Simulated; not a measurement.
Basis-set extrapolation for C4H4S (PBE0-D4/def2-TZVP geometry, frozen core, the Gaussian-basis code of the program). Multiplicity 1, RHF reference.

```json
{"": "HF", "def2-TZVPP": "-551.189582", "def2-QZVPP": "-551.207917"}
{"": "MP2 correlation", "def2-TZVPP": "-0.820476", "def2-QZVPP": "-0.876243"}
{"": "CCSD(T) correlation", "def2-TZVPP": "-0.890621", "def2-QZVPP": "not run"}
```

Energies in hartree. Use E(X) = E(∞) + A·exp(−7.88·√X) for Hartree–Fock and E(X) = E(∞) + B·X^(−2.97) for correlation, with X = 3 and 4, and add CCSD(T) minus MP2 of the smaller set to the MP2 limit.

**Question.** What is the CCSD(T) energy at the basis-set limit?

**Answer.** HF limit: -551.207917 + (-0.018335) × 0.13774 = -551.21044. MP2 limit: -0.876243 + (-0.055767) × 0.74074 = -0.91755. Higher-order term: -0.890621 − (-0.820476) = -0.07015. Total: -552.19814 hartree, 3.21 eV below CCSD(T)/def2-TZVPP.

Wall-clock times of runs on this molecule (9 atoms): PBE0-D4/def2-TZVPP single point, 3.8 s; PBE0-D4/def2-TZVP vibrational analysis, 3 min. They ran on 2 threads of Arm Neoverse V1. The hosts were shared with other jobs. The program was a development build.
